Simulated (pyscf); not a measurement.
`[NH2][SnH3]` + `[OH][SnH3]` -> `[SnH3][O][SnH3]` + `[NH3]`, a four-centre exchange (singlet surface; N–Sn, H–O broken, O–Sn, H–N formed). Optimised with ωB97X-D3(BJ)/def2-SVP in PySCF. Energies in kcal/mol from the separated reactants.

Small-basis levels: PySCF, no dispersion term, spherical d functions. 

Q: Quick MP2/6-31G*+LANL2DZ single points give ΔE‡ = -2.8 kcal/mol and ΔE = -15.3 kcal/mol. What does ωB97M-D3(BJ)/def2-TZVP give, and how far is the quick result from it?

A: ωB97M-D3(BJ)/def2-TZVP gives ΔE‡ = 6.3 kcal/mol and ΔE = -8.1 kcal/mol. MP2/6-31G*+LANL2DZ lies 9.1 kcal/mol under it in the barrier and 7.2 kcal/mol under it in the reaction energy, so on this step it does not hold to within 3.0 kcal/mol. At MP2/6-31G*+LANL2DZ this geometry lies under one side, so its ΔE‡ may be no barrier of that level. ωB97M-D3(BJ)/def2-TZVP has limits of its own. On the reactant side the descent ends in a bound adduct (not fully relaxed), 9.2 kcal/mol under the separated species and 13.3 kcal/mol under the saddle at ωB97X-D3(BJ)/def2-TZVP. On the product side the descent ends in a complex (not fully relaxed), 8.0 kcal/mol under the separated species and 21.9 kcal/mol under the saddle at ωB97X-D3(BJ)/def2-TZVP. At ωB97X-D3(BJ) the barrier from the zero used here is 4.1 kcal/mol. H₃Sn–O–SnH₃ lies 9.1 kcal/mol over its isomer HO–SnH₂–SnH₃ (electronic energy, ωB97M-D3(BJ)). One saddle was located; it need not be the lowest between these sides. Sn carries the def2 core potential in the def2 bases and that of LANL2DZ at the MP2 level, without spin-orbit coupling.
